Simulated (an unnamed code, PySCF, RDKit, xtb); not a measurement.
# Which structure has the formula [C2H5O2]−?

Only the formula [C2H5O2]− is given (charge -1). Aim: find the structure of lowest free energy at 400 K, then its properties.

The funnel: GFN2-xTB relaxations, single points with a density functional, relaxations at B3LYP-D3(BJ)/def2-SVPD, harmonic vibrations, and a last energy at a higher level. All values are calculated.

7 further runs of the same task are left out: 7 set aside as unsound or not needed.

**1. Possible bonding patterns**

A program enumerates the bonding patterns with one Lewis structure each (two rings at most, one unusual centre or charged pair), with their diastereomers. O–O, O–halogen and N–halogen bonds and N–N–N chains are not drawn. That gives 8 candidates.

```csv
label,SMILES,spin
c028,COC[O-],singlet
c220,C[C@H]([O-])O,singlet
c270,[CH2-]OCO,singlet
c557,CO[CH-]O,singlet
c581,[O-]CCO,singlet
c692,C[C-](O)O,singlet
c795,O[CH-]CO,singlet
c980,[CH2-]C(O)O,singlet
```

Candidates are built by distance geometry, with a force field where one applies, in up to four conformers (letters a to d). 1 start with atoms placed at random is added, to find patterns that the rules miss.

Q: Predict the outcome of this search (final energies at CCSD(T)/def2-SVPD + MP2/def2-TZVPPD - MP2/def2-SVPD).

| quantity | value |
| --- | --- |
| lowest structure found | C[C@H]([O-])O, singlet, C1 |
| next finalist | [O-]CCO, singlet, 12.2 kcal/mol higher in G |
| share at equilibrium, among the finalists | 100.0 % |
| harmonic wavenumbers, lowest and highest (B3LYP-D3(BJ)/def2-SVPD) | 236 and 3798 cm⁻¹ |
| rotational constants, same geometry | 0.3247, 0.2892, 0.1719 cm⁻¹ |
| HOMO energy (PBE0/def2-TZVPD) | -0.28 eV |
| LUMO energy (PBE0/def2-TZVPD) | 4.21 eV |
| HOMO–LUMO gap (to an unbound level, set by the basis) (PBE0/def2-TZVPD) | 4.49 eV |
| lowest excitation (TD-B3LYP/def2-SVPD) | 4.05 eV (f = 0.053) |
| strongest of the states computed, same level | 4.91 eV (f = 0.069) |
| lowest triplet excitation, same level, Tamm-Dancoff | 3.87 eV |
| vertical detachment energy | 2.32 eV |
| vertical triplet less singlet | +3.50 eV |

`C[C@H]([O-])O` comes out lowest. Among the finalists first place is clear (12.2 kcal/mol); structures outside the list aren't covered. B3LYP-D3(BJ)/def2-SVPD, HF/def2-SVPD and MP2/def2-SVPD already put its bonding pattern lowest among the structures in one piece. In an anion, excitations above the detachment energy lie in the continuum and hang on the basis, so they needn't be bound states. The search is not exhaustive (a finite list of starts, one conformer a finalist), so a lower isomer can't be ruled out. Patterns outside the rules of the enumeration were met only by chance.

One program was a development build of the unnamed code.
